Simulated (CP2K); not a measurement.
# AlNH3 (SMILES [NH2][AlH]): GFN2-xTB

What is the energy change on altering one bond length of AlNH3 at GFN2-xTB? 

The results are computed with CP2K 2026.2.

2 further runs of the same task are left out: 2 set aside as unsound or not needed. Runs told in other sessions of the task aren't counted.

**1. The structure to begin with**

AlNH3: 5 atoms, total charge 0, spin state doublet. SMILES: `[NH2][AlH]`. The shape is that of a PBE0-D4/def2-TZVP optimisation. This is one conformer, not always the lowest.

Bond lengths: N1–Al2 1.774 Å, N1–H3 1.007 Å, N1–H4 1.009 Å, Al2–H5 1.604 Å. Angles: N1–Al2–H5 115.7°, Al2–N1–H3 125.4°, Al2–N1–H4 124.3°, H3–N1–H4 110.2°.

**2. A single-point energy at GFN2-xTB**

run.inp

```
&GLOBAL
 PROJECT run
 RUN_TYPE ENERGY
 PRINT_LEVEL MEDIUM
&END GLOBAL

&FORCE_EVAL
 METHOD QUICKSTEP
 &DFT
  MULTIPLICITY 2
  LSD T
  &QS
   METHOD XTB
   EPS_DEFAULT 1.0E-10
   &XTB
    GFN_TYPE TBLITE
    &TBLITE
     METHOD GFN2
    &END TBLITE
    CHECK_ATOMIC_CHARGES F
   &END XTB
  &END QS
  &POISSON
   PERIODIC NONE
   POISSON_SOLVER ANALYTIC
  &END POISSON
  &SCF
   SCF_GUESS ATOMIC
   EPS_SCF 1.0E-07
   MAX_SCF 150
   ADDED_MOS 4
   &DIAGONALIZATION
    ALGORITHM STANDARD
   &END DIAGONALIZATION
   &MIXING
    METHOD DIRECT_P_MIXING
    ALPHA 0.4
   &END MIXING
   &SMEAR ON
    METHOD FERMI_DIRAC
    ELECTRONIC_TEMPERATURE [K] 300
    FIXED_MAGNETIC_MOMENT 1.0
   &END SMEAR
  &END SCF
  &PRINT
   &MOMENTS
    PERIODIC F
    REFERENCE COM
    MAX_MOMENT 1
   &END MOMENTS
   &MO ON
    ENERGIES T
    OCCUPATION_NUMBERS T
    NDIGITS 6
    &EACH
     QS_SCF 0
    &END EACH
    ADD_LAST NUMERIC
   &END MO
   &HIRSHFELD OFF
   &END HIRSHFELD
  &END PRINT
 &END DFT
 &SUBSYS
  &CELL
   ABC 17.8 19.5 17.4
   PERIODIC NONE
  &END CELL
  &COORD
   SCALED T
   N    0.49832865   0.45236667   0.51178448
   Al   0.55187921   0.52901795   0.50866379
   H    0.51322191   0.40905897   0.53939368
   H    0.44812079   0.44611026   0.48577874
   H    0.51565449   0.59094103   0.46060632
  &END COORD
 &END SUBSYS
&END FORCE_EVAL
```

Started as:

```sh
$ OMP_NUM_THREADS=1 cp2k.psmp -i run.inp -o run.out
```

Output:

```text
CP2K| version string:                                       CP2K version 2026.2
[...]
 GLOBAL| Method name                                                        CP2K
[...]
 GLOBAL| Run type                                                         ENERGY
[...]
                             - Atoms:                                          5
[...]
                             - Spherical basis functions:                     16
[...]
 Number of electrons:                                                          6
[...]
  *** SCF run converged in    20 steps ***
[...]
  Fermi energy:                                                -0.27682372825324
[...]
 TB_DIPOLE| Moment [Debye]          0.56849537      -0.99787100       0.71070008
 TB_DIPOLE| Derivative [a.u.]       0.00000000       0.00000000       0.00000000
[...]
 ENERGY| Total FORCE_EVAL ( QS ) energy [hartree]             -5.471764754795747
[...]
```

Run time: 0.24 s. Hardware: 1 thread of Arm Neoverse V2, shared host.

**3. The distorted shape at the same level**

molecule.inp

```
&GLOBAL
    PROJECT molecule
    RUN_TYPE ENERGY
    PRINT_LEVEL MEDIUM
&END
&FORCE_EVAL
    METHOD QUICKSTEP
    &DFT
        CHARGE 0
        MULTIPLICITY 2
        UNRESTRICTED_KOHN_SHAM T
        &QS
            METHOD XTB
            EPS_DEFAULT 1.0E-10
            &XTB
                GFN_TYPE TBLITE
                &TBLITE
                    METHOD GFN2
                &END
                CHECK_ATOMIC_CHARGES F
            &END
        &END
        &POISSON
            PERIODIC NONE
            POISSON_SOLVER ANALYTIC
        &END
        &SCF
            SCF_GUESS ATOMIC
            EPS_SCF 1.0E-07
            MAX_SCF 150
            ADDED_MOS 4
            &DIAGONALIZATION
                ALGORITHM STANDARD
            &END
            &MIXING
                METHOD DIRECT_P_MIXING
                ALPHA 0.4
            &END
            &SMEAR ON
                METHOD FERMI_DIRAC
                ELECTRONIC_TEMPERATURE [K] 300
                FIXED_MAGNETIC_MOMENT 1.0
            &END
        &END
        &PRINT
            &MOMENTS
                PERIODIC F
                REFERENCE COM
                MAX_MOMENT 1
            &END
            &MO ON
                ENERGIES T
                OCCUPATION_NUMBERS T
                NDIGITS 6
                &EACH
                    QS_SCF 0
                &END
                ADD_LAST NUMERIC
            &END
            &HIRSHFELD OFF
            &END
        &END
    &END
    &SUBSYS
        &CELL
            ABC [angstrom] 17.8 20.5 18
            PERIODIC NONE
        &END
        &COORD
            SCALED T
            N    0.49832865   0.43112988   0.52997342
            Al   0.55187921   0.50404207   0.52695675
            H    0.51322191   0.38993476   0.55666231
            H    0.44812079   0.42517866   0.50483453
            H    0.48667545   0.61006524   0.44333769
        &END
    &END
&END
```

Started as:

```sh
$ OMP_NUM_THREADS=1 cp2k.psmp -i molecule.inp > molecule.out 2>&1
```

Output:

```text
CP2K| version string:                                       CP2K version 2026.2
[...]
 GLOBAL| Method name                                                        CP2K
[...]
 GLOBAL| Run type                                                         ENERGY
[...]
                             - Atoms:                                          5
[...]
                             - Spherical basis functions:                     16
[...]
 Number of electrons:                                                          6
[...]
  *** SCF run converged in    25 steps ***
[...]
  Fermi energy:                                                -0.28844967182062
[...]
 TB_DIPOLE| Moment [Debye]          1.03053448      -2.08383591       1.39671951
 TB_DIPOLE| Derivative [a.u.]       0.00000000       0.00000000       0.00000000
[...]
 ENERGY| Total FORCE_EVAL ( QS ) energy [hartree]             -5.416253795466611
[...]
```

Run time: 0.26 s. Hardware: 1 thread of Arm Neoverse V2, shared host.

**4. Summary of results**

At GFN2-xTB:

| quantity | value |
| --- | --- |
| first shape: total energy | -5.47176 Eh |
| first shape: dipole moment (from atomic charges alone) | 1.35 D |
| first shape: HOMO energy (highest over α and β) | -8.29 eV |
| first shape: LUMO energy (lowest over α and β) | -7.72 eV |
| first shape: dispersion energy | -4.16 kJ/mol |
| distorted shape: total energy | -5.41625 Eh |
| distorted shape: dipole moment (from atomic charges alone) | 2.71 D |
| distorted shape: HOMO energy (highest over α and β) | -9.11 eV |
| distorted shape: LUMO energy (lowest over α and β) | -8.33 eV |
| distorted shape: dispersion energy | -5.68 kJ/mol |
| energy change with the Al2–H5 bond stretched from 1.604 to 2.887 Å | 1.511 eV |

**Reading.** With the Al2–H5 bond stretched from 1.604 to 2.887 Å the energy rises by 1.51 eV (35 kcal/mol). The first shape isn't relaxed at this level, so the change isn't measured from a minimum. The dipole (first shape) comes from point charges on the atoms alone, without atomic dipoles, so it is partial. The dipole (distorted shape) comes from point charges on the atoms alone, without atomic dipoles, so it is partial.
